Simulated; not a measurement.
## TiIN: from a trial structure to a relaxed crystal

Level of theory: DFT PBE, scalar-relativistic, plane waves, PAW.

The start puts TiIN on the matlockite structure type (P4/nmm, No. 129), with Ti in place of Pb, I in place of Cl, N in place of F, at a guessed volume.

Input of the last, converged step (default PAW datasets):

```yaml
crystal:
  lattice:
    - [3.6238142159, 0.0, 0.0]
    - [0.0, 3.6238142159, 0.0]
    - [0.0, 0.0, 9.8360409627]
  atoms:
    - { symbol: Ti, position: [0.5, 0.0, 0.0890357163] }
    - { symbol: Ti, position: [0.0, 0.5, 0.9109642837] }
    - { symbol: I, position: [0.5, 0.0, 0.7092117395] }
    - { symbol: I, position: [0.0, 0.5, 0.2907882605] }
    - { symbol: "N", position: [0.0, 0.0, 0.0] }
    - { symbol: "N", position: [0.5, 0.5, 0.0] }
basis:
  ecutwfc: 420
kpoints:
  mp_grid: { grid: [10, 10, 4] }
hamiltonian:
  xc: pbe
scf:
  occupations: { method: gaussian, width: 0.02 }
output:
  forces: true
  stress: true
  eigenvalues: true
relax:
  adjacent_minimum: "off"
  f_tol: 0.01
  max_steps: 80
  cell: { stress_tol: 0.05 }
```

Launched as:

```bash
dft run input.yaml --threads 1 --pin off --max-ram 2560MiB --backend cpu --events-out ev --progress --plain --runs-dir out
```

The run took 3.4 min on 1 thread of Arm Neoverse V1, with other jobs on the host, peak memory 0.55 GiB.

The program printed at the end:

```
SCF converged after 8 iterations
Free energy (F): -20798.932333 eV
Harris-Foulkes:  -20798.932333 eV  (|F-HF|=2.18e-11)
Internal energy: -20798.932333 eV  (E = F + TS)
E sigma→0 (E₀):  -20798.932333 eV
Fermi energy:    8.088003 eV
--- Per-component energies (eV) ---
  E_band       = -1163.490825
  E_kinetic    = 1183.914505
  E_local      = -9178.298599  (includes V_loc(G=0)·N_el)
  E_nonlocal   = -79.643343
  E_hartree    = 4386.681813
  E_xc         = -572.997235
  E_vxc        = -656.163500  (∫ρ·V_xc dr)
  E_paw        = -11978.153929  (= ΣΔE_a)
  E_vpaw       = -1206.664021  (= ΣTr[D̂ρ^β])
  E_aug_tail   = 0.000366  (compensation charges beyond the density's cutoff)
  E_ewald      = -4560.435910
  E_smearing   =  0.000000  (= −TS)
  E_closure    =  0.000000  (closes the sum)
  Σ components = -20798.932333   (vs F -20798.932333, Δ=0.00e0)
--- Forces (eV/Å), atoms counted from 1 ---
  atom   1  Ti     0.00000000     0.00000000     0.00018875
  atom   2  Ti     0.00000000     0.00000000    -0.00018875
  atom   3  I      0.00000000     0.00000000    -0.00017493
  atom   4  I      0.00000000     0.00000000     0.00017493
  atom   5  N      0.00000000     0.00000000     0.00000000
  atom   6  N      0.00000000     0.00000000     0.00000000
  max |Σ_I F_I| component: 0.00e0 eV/Å
--- Stress (GPa, compression-positive) ---
        0.001844       0.000000       0.000000
        0.000000       0.001844       0.000000
        0.000000       0.000000       0.021887
  P = ⅓ Tr σ = 0.0085 GPa (0.085 kbar)
--- Relaxed structure (6 steps of the walk, 6 accepted, 2 SCFs on fresh bases) ---
  F+E_penalty+E_count = -20798.93233287 eV   max|allowed force component| = 1.888e-4 eV/Å   (the final SCF, on the basis selected at the relaxed cell)
  cell:  # Å, volume = 132.1874 Å³
    - [3.622365, 0.000000, 0.0]
    - [0.000000, 3.622365, 0.0]
    - [0.0, 0.0, 10.074085]
  atoms:
    - { symbol: Ti, position: [0.500000, 0.000000, 0.086839] }
    - { symbol: Ti, position: [0.000000, 0.500000, 0.913161] }
    - { symbol: I, position: [0.500000, 0.000000, 0.715850] }
    - { symbol: I, position: [0.000000, 0.500000, 0.284150] }
    - { symbol: N, position: [0.000000, 0.000000, 0.000000] }
    - { symbol: N, position: [0.500000, 0.500000, 0.000000] }
```

Total energies depend on the potentials used, so only differences within one code and one set of settings carry meaning.

The result has space group P4/nmm (No. 129). Around Ti lie 4 N at 2.01 Å; I has 4 Ti at 3.24 Å, 4 N at 3.39 Å, 4 I at 3.62 Å and 1 Ti at 3.74 Å; N has 4 Ti at 2.01 Å and 4 N at 2.56 Å.

Against the elements it lies at -0.959 eV/atom. Formation energies are uncorrected and refer to the elements' standard structures at the same level (N₂ as a molecule).

No dispersion correction is applied, so the spacing between layers, chains or molecules is poorly fixed, and with it the volume and density. Spin–orbit coupling is left out.

A structure relaxed within its symmetry needn't be a true minimum.